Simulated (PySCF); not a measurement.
The scaffold formyl-X carries different groups X. Gas-phase values, no solvent. One relaxed conformer stands for each flexible species; it need not be the lowest. Strings in code marks are SMILES. All members: neutral, multiplicity 1. Level: M06-2X/def2-TZVP // B3LYP-D3(BJ)/def2-TZVP (PySCF), beside PBE-D3(BJ)/def2-TZVP // B3LYP-D3(BJ)/def2-TZVP (PySCF) at the same geometries.  Orbital energies are measured against the vacuum level.

```json
[
 {"species": "`O=CO[SiH3]` (O–C–O–Si torsion 0°)", "HOMO, PBE (eV)": "-6.93", "HOMO, M06-2X (eV)": "-10.32"},
 {"species": "`COC=O` (C–O–C–O torsion 0°)", "HOMO, PBE (eV)": "-6.64", "HOMO, M06-2X (eV)": "-10.09"},
 {"species": "`O=C[SeH]` (O–C–Se–H torsion 180°)", "HOMO, PBE (eV)": "-6.45", "HOMO, M06-2X (eV)": "withheld"},
 {"species": "`CC(=O)C=O` (O–C–C–O torsion 180°)", "HOMO, PBE (eV)": "-5.90", "HOMO, M06-2X (eV)": "-9.08"},
 {"species": "`CC=O`", "HOMO, PBE (eV)": "-5.88", "HOMO, M06-2X (eV)": "-9.13"},
 {"species": "`O=CB(O)O`", "HOMO, PBE (eV)": "-5.83", "HOMO, M06-2X (eV)": "-9.07"},
 {"species": "`O=C[SiH3]`", "HOMO, PBE (eV)": "-5.68", "HOMO, M06-2X (eV)": "-8.57"}
]
```

Fit y = a + b·x, y being the HOMO at the first level, to the 6 complete rows by least squares, with x = the PBE value in eV. Give a, b and the rms residual, and predict the withheld value.

Means of the 6 rows: x̄ = -6.1433, ȳ = -9.3767 eV. Σ(x − x̄)² = 1.3069 and Σ(x − x̄)(y − ȳ) = 1.7034, so b = 1.303 and a = ȳ − b·x̄ = -1.372 eV. The rms residual is 0.110 eV. At x = -6.45 the line gives -9.78 eV. The run for `O=C[SeH]` (O–C–Se–H torsion 180°) gave -8.72 eV, so the line is off by 1.06 eV, more than twice the rms residual.

Codes: PySCF.
